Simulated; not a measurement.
## Molecular dynamics, step by step

CH5F2O (SMILES [OH3+].FCF) (charge +1), closed shell, PBE0-D4/def2-SVP. Settings (timestep in fs, temperature in K; T counts 21 degrees of freedom):

```yaml
hamiltonian: {xc: pbe0, dispersion: d4}
md: {n_steps: 40, timestep: 0.25, temperature: 700, ensemble: nve, seed: 581, initial_velocities: maxwell_boltzmann}
```

Start (the SMILES describes the start alone):

```
atom    x (Å)    y (Å)    z (Å)
  O1   0.0561  -0.1218  -1.8270
  H2   0.3162   0.1949  -0.8818
  H3   0.1524   0.5594  -2.5142
  H4  -0.8200  -0.5441  -1.8553
  F5  -0.9188  -0.7550   0.9632
  C6   0.0574  -0.0299   1.5232
  F7   0.7170   0.6055   0.4421
  H8  -0.3529   0.7635   2.1452
  H9   0.7926  -0.6725   2.0045
```

| step | time (fs) | potential energy less the start (meV) | kinetic energy (meV) | T (K) |
| --- | --- | --- | --- | --- |
| 0 | 0.00 | 0.0 | 633.4 | 700 |
| 2 | 0.50 | 17.8 | 615.7 | 680 |
| 4 | 1.00 | 67.0 | 566.8 | 626 |
| 6 | 1.50 | 131.6 | 502.4 | 555 |
| 8 | 2.00 | 192.5 | 441.7 | 488 |
| 10 | 2.50 | 236.5 | 397.8 | 440 |
| 12 | 3.00 | 261.7 | 372.5 | 412 |
| 14 | 3.50 | 275.5 | 358.5 | 396 |
| 16 | 4.00 | 287.7 | 346.1 | 383 |
| 18 | 4.50 | 304.7 | 329.2 | 364 |
| 20 | 5.00 | 327.2 | 306.7 | 339 |
| 22 | 5.50 | 351.8 | 282.2 | 312 |
| 24 | 6.00 | 373.6 | 260.5 | 288 |
| 26 | 6.50 | 387.7 | 246.5 | 272 |
| 28 | 7.00 | 391.0 | 243.1 | 269 |
| 30 | 7.50 | 382.4 | 251.8 | 278 |
| 32 | 8.00 | 363.1 | 271.0 | 300 |
| 34 | 8.50 | 337.4 | 296.6 | 328 |
| 36 | 9.00 | 311.6 | 322.3 | 356 |
| 38 | 9.50 | 291.2 | 342.7 | 379 |
| 40 | 10.00 | 277.7 | 356.2 | 394 |

Step 20, positions (Å) and forces (eV/Å):

```csv
atom,x,y,z,Fx,Fy,Fz
O1,0.044,-0.113,-1.796,-0.476,0.002,0.041
H2,0.238,0.295,-0.870,0.433,-0.154,0.379
H3,0.211,0.561,-2.502,-0.680,-0.758,0.163
H4,-0.814,-0.625,-1.761,0.855,0.834,-0.654
F5,-0.893,-0.747,0.947,-1.352,-1.309,-0.328
C6,0.000,-0.049,1.547,2.605,2.302,-0.449
F7,0.737,0.593,0.416,-0.633,0.077,0.483
H8,-0.422,0.837,2.099,0.335,-0.947,-0.078
H9,0.878,-0.602,1.963,-1.087,-0.047,0.444
```

Step 26, positions (Å) and forces (eV/Å):

```csv
atom,x,y,z,Fx,Fy,Fz
O1,0.042,-0.111,-1.787,-0.814,0.359,0.286
H2,0.237,0.329,-0.829,0.282,-0.553,-0.368
H3,0.208,0.556,-2.518,-0.769,-1.143,0.637
H4,-0.825,-0.643,-1.759,1.462,1.229,-0.630
F5,-0.887,-0.747,0.941,-1.462,-1.417,-0.314
C6,-0.010,-0.046,1.553,2.889,1.383,-1.305
F7,0.742,0.589,0.409,-0.619,0.193,0.533
H8,-0.424,0.809,2.075,-0.187,0.203,0.583
H9,0.862,-0.583,1.969,-0.781,-0.254,0.579
```

Step 28, positions (Å) and forces (eV/Å):

```json
{"atom": "O1", "x": "0.040", "y": "-0.110", "z": "-1.783", "Fx": "-0.731", "Fy": "0.446", "Fz": "0.403"}
{"atom": "H2", "x": "0.239", "y": "0.338", "z": "-0.816", "Fx": "0.248", "Fy": "-0.642", "Fz": "-0.519"}
{"atom": "H3", "x": "0.203", "y": "0.549", "z": "-2.520", "Fx": "-0.735", "Fy": "-1.100", "Fz": "0.632"}
{"atom": "H4", "x": "-0.822", "y": "-0.643", "z": "-1.761", "Fx": "1.383", "Fy": "1.175", "Fz": "-0.592"}
{"atom": "F5", "x": "-0.886", "y": "-0.747", "z": "0.940", "Fx": "-1.447", "Fy": "-1.406", "Fz": "-0.288"}
{"atom": "C6", "x": "-0.012", "y": "-0.044", "z": "1.555", "Fx": "2.865", "Fy": "1.022", "Fz": "-1.638"}
{"atom": "F7", "x": "0.743", "y": "0.588", "z": "0.407", "Fx": "-0.608", "Fy": "0.222", "Fz": "0.566"}
{"atom": "H8", "x": "-0.424", "y": "0.799", "z": "2.069", "Fx": "-0.377", "Fy": "0.629", "Fz": "0.805"}
{"atom": "H9", "x": "0.853", "y": "-0.578", "z": "1.973", "Fx": "-0.599", "Fy": "-0.346", "Fz": "0.632"}
```

Last step (40):

O1  (0.033, -0.104, -1.762)
H2  (0.258, 0.356, -0.772)
H3  (0.145, 0.470, -2.517)
H4  (-0.764, -0.607, -1.798)
F5  (-0.881, -0.753, 0.928)
C6  (-0.013, -0.032, 1.555)
F7  (0.750, 0.582, 0.396)
H8  (-0.456, 0.793, 2.079)
H9  (0.784, -0.570, 2.036)
(Å)

Hardware: 4 CPU threads of an Arm Neoverse V2, shared host. Wall time about 30 s.
